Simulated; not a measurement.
Job for the program: R-CCSD(T)/aug-cc-pV(T+d)Z on H2S (SMILES S) with ghost functions. Files ending in .json are basis or fitting sets from the Basis Set Exchange.

Input:
```yaml
crystal:
  periodic: [false, false, false]
  atoms:
    - {symbol: S, position_ang: [0.49914149, -0.66804580, 0.15842331]}
    - {symbol: H, position_ang: [-0.80797423, -0.94139000, 0.29760072]}
    - {symbol: H, position_ang: [0.28396807, 0.65722103, 0.16768560]}
basis:
  gaussian:
    orbitals: aug-cc-pV_T+d_Z.json
    ghost_atoms:
      - {symbol: H, position_ang: [0.15590097, -0.17408637, 3.27534443]}
      - {symbol: H, position_ang: [-0.05369787, 0.02738725, 3.96163435]}
magnetization: {spin_polarized: false}
correlation: {method: ccsd_t, electrons: outside_noble_gas}
scf: {lower_state_search: off}
```

**Question.** What total energy does the run end on?

**Answer.** -398.9438 hartree (reference determinant -398.7159, T1 diagnostic 0.010).

**Question.** How many basis functions does it have, and what does it roughly cost on one machine?

**Answer.** 147 functions; very roughly 11 core-seconds.
